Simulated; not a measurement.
Input file:

```yaml
crystal:
  periodic: [false, false, false]
  atoms:
    - {symbol: B, position_ang: [0.000000, 0.000000, 1.984429]}
    - {symbol: C, position_ang: [0.000000, 0.000000, -1.333381]}
    - {symbol: H, position_ang: [0.000000, -2.221304, -2.697989]}
    - {symbol: H, position_ang: [0.000000, 2.221304, -2.697989]}
basis:
  gaussian: {orbitals: cc-pVDZ}
magnetization: {spin_polarized: true, initial_magnetization: 1}
correlation: {method: ccsdt_q, electrons: outside_noble_gas}
```

```sh
$ dft run in.yaml --threads 1 --pin off --events-out ev --progress --plain --max-ram 2393MiB
```

Output:

```
646 factors; integrals over basis functions are off by at most 1.1e-7 eV
mean field evaluation 1: about -1710.3148 eV, gradient 1.4e1 eV
mean field evaluation 2: about -1710.3164 eV, gradient 1.4e1 eV
mean field evaluation 4: about -1713.4733 eV, gradient 5.2e0 eV
mean field evaluation 8: about -1713.9863 eV, gradient 1.5e0 eV
mean field evaluation 16: about -1719.6454 eV, gradient 4.0e-2 eV
mean field evaluation 32: about -1720.2043 eV, gradient 6.8e-7 eV
mean field evaluation 64: about -1714.0696 eV, gradient 1.5e0 eV
mean field evaluation 96: about -1714.2808 eV, gradient 3.3e0 eV
mean field evaluation 128: about -1715.2401 eV, gradient 4.7e0 eV
mean field evaluation 160: about -1720.2063 eV, gradient 1.2e-2 eV
...
cycle  87  -3.94305930 eV  change   -2.8e-6 eV  update   4.9e-6
cycle  88  -3.94306147 eV  change   -2.2e-6 eV  update   3.1e-6
cycle  89  -3.94306267 eV  change   -1.2e-6 eV  update   2.5e-6
cycle  90  -3.94306307 eV  change   -4.0e-7 eV  update   2.0e-6
cycle  91  -3.94306373 eV  change   -6.6e-7 eV  update   1.5e-6
cycle  92  -3.94306441 eV  change   -6.8e-7 eV  update   1.2e-6
cycle  93  -3.94306596 eV  change   -1.6e-6 eV  update   1.6e-6
cycle  94  -3.94306665 eV  change   -6.9e-7 eV  update   1.3e-6
cycle  95  -3.94306735 eV  change   -7.0e-7 eV  update   1.1e-6
cycle  96  -3.94306768 eV  change   -3.2e-7 eV  update   9.8e-7
perturbative correction -0.02963008 eV, -0.0010888853 hartree
Total energy: -1724.23124324 eV, -63.3643294633 hartree
```

Ran on 1 thread of Arm Neoverse V1, shared host: 70 s wall, 0.2 GiB peak host memory.
